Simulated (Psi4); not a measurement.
# [CF3]− (SMILES F[C-](F)F) at TPSS/6-311+G(d,p) (sweep point 5)

Aim: the vertical ionisation energy of [CF3]− at TPSS/6-311+G** (sweep point 5), from 2 runs. 

Program for the calculation: Psi4 1.11.

4 further runs of the same task are left out: 4 set aside as unsound or not needed.

## 1. The system as given

[CF3]− has 4 atoms, charge -1, and is taken as a singlet. As SMILES, `F[C-](F)F`. The coordinates come from a PBE0-D4/def2-TZVPD relaxation.

Bond lengths: F1–C2 1.420 Å, C2–F3 1.420 Å, C2–F4 1.420 Å. Angles: F1–C2–F3 100.0°, F1–C2–F4 100.0°, F3–C2–F4 100.0°.

## 2. A single-point energy at TPSS/6-311+G(d,p) (sweep point 5)

The input, cf3.in:

```
memory 1600 MB

molecule {
  -1 1
  F     -1.222100     0.038800     0.331900
  C     -0.066700    -0.100500    -0.481500
  F      0.670200    -1.034400     0.293700
  F      0.618700     1.096100    -0.144200
  units angstrom
  symmetry c1
}

set reference rks
set puream true
set scf_type pk
set dft_radial_points 75
set dft_spherical_points 302

energy("tpss/6-311+G**")
```

On the command line:

```console
$ psi4 -n 1 cf3.in cf3.out
```

cf3.out:

```text
[...]
  Running in c1 symmetry.
[...]
  Nuclear repulsion =  119.483227598376715
[...]
  Multiplicity = 1
[...]
  Nalpha       = 17
  Nbeta        = 17
[...]
    Number of basis functions: 88
[...]
   @RKS iter   1:  -337.61178473121254   -3.89788e-01   7.29326e-03 DIIS/ADIIS
[...]
   @RKS iter   9:  -337.76323075962830   -5.21123e-09   6.23637e-08 DIIS
[...]
    Orbital Energies [Eh]
    ---------------------
    Doubly Occupied:
       1A    -24.176564     2A    -24.176527     3A    -24.176522
       4A     -9.908257     5A     -0.948028     6A     -0.872177
       7A     -0.872131     8A     -0.374170     9A     -0.254683
      10A     -0.254666    11A     -0.206336    12A     -0.155756
      13A     -0.155750    14A     -0.113830    15A     -0.113815
      16A     -0.099766    17A      0.036049
[...]
  @RKS Final Energy:  -337.76323075962830
   => Energetics <=
    Nuclear Repulsion Energy =            119.4832275983767147
    One-Electron Energy =                -715.5523152866790042
    Two-Electron Energy =                 295.3187098675786046
    DFT Exchange-Correlation Energy =     -37.0128529389046506
    Empirical Dispersion Energy =           0.0000000000000000
    VV10 Nonlocal Energy =                  0.0000000000000000
    Total Energy =                       -337.7632307596282999
[...]
 Multipole Moments:
 ------------------------------------------------------------------------------------
     Multipole            Electronic (a.u.)      Nuclear  (a.u.)        Total (a.u.)
 ------------------------------------------------------------------------------------
 L = 1.  Multiply by 2.5417464519 to convert [e a0] to [Debye]
 Dipole X            :          0.1215073           -0.0437911            0.0777162
 Dipole Y            :          0.1832036           -0.0659573            0.1172462
 Dipole Z            :          0.8753733           -0.3159882            0.5593851
 Magnitude           :                                                    0.5767999
[...]
```

Run time: 6.9 s. Hardware: 1 thread of Intel Xeon 6975P-C (Granite Rapids), shared host; peak memory 0.8 GiB.

## 3. Doublet neutral CF3

The input, calc.dat:

```
memory 1600 mb

molecule {
  0 2
  F     -1.222100     0.038800     0.331900
  C     -0.066700    -0.100500    -0.481500
  F      0.670200    -1.034400     0.293700
  F      0.618700     1.096100    -0.144200
  symmetry c1
}

set basis 6-311+G**
set reference uks
set puream true
set scf_type pk
set dft_radial_points 75
set dft_spherical_points 302
set maxiter 100

E = energy("tpss")
```

On the command line:

```console
$ psi4 -n 1 calc.dat calc.out
```

calc.out:

```text
[...]
  Running in c1 symmetry.
[...]
  Nuclear repulsion =  119.483227598376715
[...]
  Multiplicity = 2
[...]
  Nalpha       = 17
  Nbeta        = 16
[...]
    Number of basis functions: 88
[...]
   @UKS iter   1:  -337.59994356658240   -3.77947e-01   5.53980e-03 ADIIS/DIIS
[...]
   @UKS iter   9:  -337.66437621341714   -1.18651e-08   2.69617e-07 DIIS
[...]
   @S^2 Observed:                7.522643726E-01
[...]
    Orbital Energies [Eh]
    ---------------------
    Alpha Occupied:
       1A    -24.471014     2A    -24.470972     3A    -24.470969
       4A    -10.283847     5A     -1.238331     6A     -1.158949
       7A     -1.158898     8A     -0.670987     9A     -0.544908
      10A     -0.544888    11A     -0.513066    12A     -0.433686
      13A     -0.433675    14A     -0.389208    15A     -0.389192
      16A     -0.373910    17A     -0.328388
    Alpha Virtual:
      18A     -0.014828    19A     -0.014778    20A      0.015878
      21A      0.037705    22A      0.068111    23A      0.068135
      24A      0.097262    25A      0.201353    26A      0.201359
[...]
  @UKS Final Energy:  -337.66437621341714
   => Energetics <=
    Nuclear Repulsion Energy =            119.4832275983767147
    One-Electron Energy =                -705.9525240804730402
    Two-Electron Energy =                 285.4821715405142299
    DFT Exchange-Correlation Energy =     -36.6772512718350754
    Empirical Dispersion Energy =           0.0000000000000000
    VV10 Nonlocal Energy =                  0.0000000000000000
    Total Energy =                       -337.6643762134171425
[...]
 Multipole Moments:
 ------------------------------------------------------------------------------------
     Multipole            Electronic (a.u.)      Nuclear  (a.u.)        Total (a.u.)
 ------------------------------------------------------------------------------------
 L = 1.  Multiply by 2.5417464519 to convert [e a0] to [Debye]
 Dipole X            :         -0.0183183           -0.0437911           -0.0621094
 Dipole Y            :         -0.0274725           -0.0659573           -0.0934298
 Dipole Z            :         -0.1331312           -0.3159882           -0.4491194
 Magnitude           :                                                    0.4629200
[...]
```

It took 9.6 s on 1 thread of Intel Xeon 6975P-C (Granite Rapids), shared host; peak memory 0.8 GiB.

## 4. Summary of results

Level: TPSS/6-311+G** (sweep point 5).

| quantity | value |
| --- | --- |
| singlet [CF3]−: total energy | -337.76323 Eh |
| singlet [CF3]−: HOMO energy | 0.98 eV |
| singlet [CF3]−: LUMO energy | 5.18 eV |
| singlet [CF3]−: HOMO–LUMO gap (to an unbound level, set by the basis) | 4.20 eV |
| doublet neutral CF3: total energy | -337.66438 Eh |
| doublet neutral CF3: dipole moment | 1.18 D |
| doublet neutral CF3: HOMO energy (highest over α and β) | -8.94 eV |
| doublet neutral CF3: LUMO energy (lowest over α and β) | -6.37 eV |
| doublet neutral CF3: ⟨S²⟩ | 0.752 |
| vertical detachment energy (to the doublet neutral) | 2.690 eV |

**Reading.** The vertical ionisation energy comes to 2.69 eV (260 kJ/mol). −ε(HOMO) before ionisation, -0.98 eV, is 3.67 eV below this ionisation energy. The HOMO (singlet [CF3]−) lies at positive energy, 0.98 eV, as semi-local functionals often give for anions; only total energies tell whether the electron is bound.
